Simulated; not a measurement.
How the smallest direct gap on the k points sampled of 1T (CdI2-type) ZrS2 moves with the method

No measured value is used here.

```
level (code)                   value (eV)  cell (Å³/atom)
-----------------------------  ----------  --------------
LDA+SOC                     1.36           22.50
PBEsol+SOC                  1.41           22.50
revPBE                      1.73           33.43
PBE-D3(BJ)                  1.41           21.81
PBEsol-D3(BJ)               1.22           20.47
rVV10                       1.42           23.07
r²SCAN+SOC                  1.78           22.50
r²SCAN+rVV10                1.80           22.83
B3LYP (VWN-RPA form)        2.72           22.50
PBE0+SOC                    3.03           22.50
r²SCANh                     2.59           23.97
Hartree–Fock                8.77           22.50
```

At these levels the smallest gap is indirect and lower: LDA+SOC 0.73, PBEsol+SOC 0.78, revPBE 1.27, PBE-D3(BJ) 0.66, PBEsol-D3(BJ) 0.29, rVV10 0.82, r²SCAN+SOC 1.15, r²SCAN+rVV10 1.17, B3LYP (VWN-RPA form) 2.06, PBE0+SOC 2.32, r²SCANh 1.95, Hartree–Fock 7.71 eV. Computed values are for a static lattice. Spin–orbit coupling is included only where a level's name says +SOC; with heavier elements it mostly lowers gaps and can invert bands.  revPBE: the layers drift far apart on relaxation (c is 8.41 Å, against 5.81 Å in the published cell), so its gaps aren't those of the crystal at its published layer spacing. revPBE, r²SCANh: the cell comes from a level without a dispersion term, which matters for the spacing of layers, chains or molecules. The levels listed at 22.50 Å³/atom all share one published cell, with the atoms relaxed with PBEsol; the others are at their own equilibrium cells. Cutoffs and k meshes differ between the levels. The program's density-functional and Hartree–Fock values are scalar-relativistic unless marked +SOC, with PAW data made under PBE.

The program is a quantum-chemistry and plane-wave code.
